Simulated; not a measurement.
# How the smallest direct gap on the k points sampled of zinc-blende HgS (metastable phase) moves with the method

No measured value is used here.

```csv
level (code),value (eV),cell (Å³/atom)
LDA+SOC,0.11,24.91
PBE+SOC,0.11,24.91
PBEsol+SOC,0.11,24.91
B3LYP (VWN-RPA form),0.60,24.91
HSE06,?,24.91
HSE06+SOC,0.38,24.91
PBE0,?,24.91
Hartree–Fock,6.24,27.85
```

Some entries are withheld; supply them.


- HSE06, value (eV): 0.43
- PBE0, value (eV): 0.99

At these levels the smallest gap is indirect and lower: LDA+SOC 0.04, PBE+SOC 0.04, PBEsol+SOC 0.04 eV. These three functionals put the Hg s-like level below the top S p-like levels (inverted bands), so their direct gap is a spin–orbit splitting of p-like levels, which hardly depends on the functional, and not the ordinary p-to-s gap. Computed values are for a static lattice. Spin–orbit coupling is included only where a level's name says +SOC; with heavier elements it mostly lowers gaps and can invert bands.  Hartree–Fock: the cell is over a tenth larger than the published one (the phase is the same; Hartree–Fock leaves out correlation and so binds too weakly). Values are at the published cell; Hartree–Fock at the level's own equilibrium cell. Cutoffs and k meshes differ between the levels. The program's density-functional and Hartree–Fock values are scalar-relativistic unless marked +SOC, with PAW data made under PBE.
